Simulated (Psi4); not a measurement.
# HF (hydrogen fluoride): B3LYP/jun-cc-pVTZ (sweep point 8)

What is the vertical ionisation energy of HF (hydrogen fluoride) at B3LYP/jun-cc-pVTZ (sweep point 8)? 

Program for the calculation: Psi4 1.11.

## Step 1: The system as given

The species is HF (2 atoms), meant as a singlet with charge 0. As SMILES, `F`. The shape is that of a PBE0-D4/def2-TZVP optimisation.

Bond lengths: F1–H2 0.920 Å.

## Step 2: The energy at B3LYP/jun-cc-pVTZ (sweep point 8)

The input, run.py:

```python
import psi4

psi4.set_memory('1600 MB')
psi4.set_num_threads(1)
psi4.set_output_file('psi4.out', False)

geom = psi4.geometry("""
0 1
F     -0.390000     0.144600    -0.196400
H      0.390000    -0.144600     0.196400
symmetry c1
""")

psi4.set_options(dict(puream=True, scf_type='pk', dft_radial_points=99, dft_spherical_points=590))

result = psi4.energy("b3lyp/jun-cc-pVTZ", molecule=geom)
print(f'total energy {result:.8f} hartree = {result * 27.211386:.5f} eV')
for k, v in sorted(psi4.core.scalar_variables().items()):
    print(f'{k:45s} {v:18.10f}')
```

Launch:

```
python run.py
```

psi4.out:

```text
[...]
  Running in c1 symmetry.
[...]
  Nuclear repulsion =    5.176952311050555
[...]
  Multiplicity = 1
[...]
  Nalpha       = 5
  Nbeta        = 5
[...]
    Number of basis functions: 53
[...]
   @RKS iter   1:  -100.42928613082709   -1.98564e-01   8.52473e-03 DIIS/ADIIS
[...]
   @RKS iter   6:  -100.48987763986135   -5.06943e-08   4.55088e-07 DIIS
[...]
    Orbital Energies [Eh]
    ---------------------
    Doubly Occupied:
       1A    -24.687854     2A     -1.210755     3A     -0.559835
       4A     -0.424130     5A     -0.424130
[...]
  @RKS Final Energy:  -100.48987763986135
   => Energetics <=
    Nuclear Repulsion Energy =              5.1769523110505551
    One-Electron Energy =                -150.4498502105429338
    Two-Electron Energy =                  53.5273168745085073
    DFT Exchange-Correlation Energy =      -8.7442966148774666
    Empirical Dispersion Energy =           0.0000000000000000
    VV10 Nonlocal Energy =                  0.0000000000000000
    Total Energy =                       -100.4898776398613620
[...]
 Multipole Moments:
 ------------------------------------------------------------------------------------
     Multipole            Electronic (a.u.)      Nuclear  (a.u.)        Total (a.u.)
 ------------------------------------------------------------------------------------
 L = 1.  Multiply by 2.5417464519 to convert [e a0] to [Debye]
 Dipole X            :         -0.0000000           -0.0000000           -0.0000000
 Dipole Y            :         -0.0000000            0.0000000           -0.0000000
 Dipole Z            :         -0.1427120            0.8627082            0.7199962
 Magnitude           :                                                    0.7199962
[...]
```

On the terminal:

```text
total energy -100.48987764 hartree = -2734.46885 eV
CURRENT ENERGY                                   -100.4898776399
CURRENT REFERENCE ENERGY                         -100.4898776399
DD SOLVATION ENERGY                                 0.0000000000
DFT FUNCTIONAL TOTAL ENERGY                      -100.4898776399
DFT TOTAL ENERGY                                 -100.4898776399
DFT VV10 ENERGY                                     0.0000000000
DFT XC ENERGY                                      -8.7442966149
GRID ELECTRONS ALPHA                                5.0000000019
GRID ELECTRONS BETA                                 5.0000000019
GRID ELECTRONS TOTAL                               10.0000000038
NUCLEAR REPULSION ENERGY                            5.1769523111
ONE-ELECTRON ENERGY                              -150.4498502105
PCM POLARIZATION ENERGY                             0.0000000000
PE ENERGY                                           0.0000000000
SCF ITERATION ENERGY                             -100.4898776399
SCF ITERATIONS                                      6.0000000000
SCF TOTAL ENERGY                                 -100.4898776399
TWO-ELECTRON ENERGY                                53.5273168745
XC GRID RADIAL POINTS                              99.0000000000
XC GRID SPHERICAL POINTS                          590.0000000000
XC GRID TOTAL POINTS                           114648.0000000000
```

Run time: 2.1 s. Hardware: 1 thread of INTEL XEON PLATINUM 8581C at 2.30GHz (Emerald Rapids), shared host; peak memory 0.42 GiB.

## Step 3: The doublet cation at the same level

The input, fh.py:

```python
import psi4

psi4.set_memory(1600000000)
psi4.set_num_threads(1)
psi4.set_output_file('output.dat', False)

mol = psi4.geometry("""
1 2
F     -0.390000     0.144600    -0.196400
H      0.390000    -0.144600     0.196400
units angstrom
symmetry c1
""")

psi4.set_options({
    'basis': 'jun-cc-pVTZ',
    'reference': 'uks',
    'puream': True,
    'scf_type': 'pk',
    'dft_radial_points': 99,
    'dft_spherical_points': 590,
    'maxiter': 150,
})

e_tot, wfn = psi4.energy('b3lyp', molecule=mol, return_wfn=True)
print('E =', round(e_tot, 9))
```

Launch:

```
python fh.py
```

output.dat:

```text
[...]
  Running in c1 symmetry.
[...]
  Nuclear repulsion =    5.176952311050555
[...]
  Multiplicity = 2
[...]
  Nalpha       = 5
  Nbeta        = 4
[...]
    Number of basis functions: 53
[...]
   @UKS iter   1:   -99.86786204480003    3.62860e-01   4.52564e-03 DIIS/ADIIS
[...]
   @UKS iter   7:   -99.89000316784998   -2.34370e-08   3.24425e-07 DIIS
[...]
   @S^2 Observed:                7.517370461E-01
[...]
    Orbital Energies [Eh]
    ---------------------
    Alpha Occupied:
       1A    -25.358979     2A     -1.826619     3A     -1.121839
       4A     -1.092612     5A     -0.999453
    Alpha Virtual:
       6A     -0.332440     7A     -0.137832     8A     -0.132812
       9A     -0.125815    10A     -0.056813    11A      0.133339
      12A      0.232574    13A      0.248296    14A      0.323452
      15A      0.323732    16A      0.443140    17A      0.481424
      18A      0.512973    19A      0.541877    20A      0.765952
      21A      0.777045    22A      0.937740    23A      1.478995
      24A      1.876317    25A      1.908620    26A      1.918511
[...]
  @UKS Final Energy:   -99.89000316784998
   => Energetics <=
    Nuclear Repulsion Energy =              5.1769523110505551
    One-Electron Energy =                -144.5829997920075698
    Two-Electron Energy =                  47.9229845833148644
    DFT Exchange-Correlation Energy =      -8.4069402702078087
    Empirical Dispersion Energy =           0.0000000000000000
    VV10 Nonlocal Energy =                  0.0000000000000000
    Total Energy =                        -99.8900031678499687
[...]
 Multipole Moments:
 ------------------------------------------------------------------------------------
     Multipole            Electronic (a.u.)      Nuclear  (a.u.)        Total (a.u.)
 ------------------------------------------------------------------------------------
 L = 1.  Multiply by 2.5417464519 to convert [e a0] to [Debye]
 Dipole X            :         -0.0000000           -0.0000000           -0.0000000
 Dipole Y            :          0.0000000            0.0000000            0.0000000
 Dipole Z            :          0.0357715            0.8627082            0.8984797
 Magnitude           :                                                    0.8984797
[...]
```

Standard output:

```text
E = -99.890003168
```

It took 3 s on 1 thread of INTEL XEON PLATINUM 8581C at 2.30GHz (Emerald Rapids), shared host; peak memory 0.41 GiB.

## Step 4: Results

Level: B3LYP/jun-cc-pVTZ (sweep point 8).

| quantity | value |
| --- | --- |
| singlet HF: total energy | -100.48988 Eh |
| singlet HF: dipole moment | 1.83 D |
| singlet HF: HOMO energy | -11.54 eV |
| singlet HF: LUMO energy | 0.36 eV |
| singlet HF: HOMO–LUMO gap | 11.90 eV |
| doublet cation: total energy | -99.89000 Eh |
| doublet cation: HOMO energy (highest over α and β) | -26.29 eV |
| doublet cation: LUMO energy (lowest over α and β) | -21.23 eV |
| doublet cation: ⟨S²⟩ | 0.752 |
| vertical ionisation energy (to the doublet cation) | 16.323 eV |

Removing an electron at fixed nuclei costs 16.32 eV (1575 kJ/mol). −ε(HOMO) before ionisation, 11.54 eV, is 4.78 eV below this ionisation energy.
